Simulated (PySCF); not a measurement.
C3H4N (doublet state).
Numbering: `[CH3:1][CH:2][C:3]#[N:4]` (hydrogens: H5, H6, H7 on C1; H8 on C2)

Computed with PBE0-D3(BJ)/def2-SVP geometry optimisation, gas phase in PySCF.

(1) What internal coordinates does the optimisation give?

Answers

(1) 
```tsv
bond	length (bohr)
C1–C2	2.812
C2–C3	2.630
C3≡N4	2.213
C1–H5, C1–H6, C1–H7	2.082
C2–H8	2.067
```

Bonds in one row agree within 0.02 bohr and their mean is given. A selection of angles:
```tsv
angle	degrees
C2–C1–H5	110.9
H5–C1–H6	107.5
H6–C1–H7	108.9
C1–C2–C3	122.6
C1–C2–H8	120.5
C3–C2–H8	116.8
C2–C3–N4	179.5
```

The 4 heavy atoms lie in one plane (0.001 Å rms). The C–C distances run from 1.392 Å (C2–C3, drawn single) to 1.488 Å (C1–C2, drawn single), a spread of 0.096 Å. C2 (carbon bonded to 2 C and H) is planar (angles 122.6°, 120.5° and 116.8°, sum 359.9°, 0.02 Å off the plane of its three neighbours).

No frequency check. ⟨S²⟩ = 0.770 (exact for a doublet: 0.75).

Time and hardware: the PBE0-D3(BJ)/def2-SVP geometry optimisation behind this (8 atoms in its input) needed 21 s on one thread (processor not recorded).
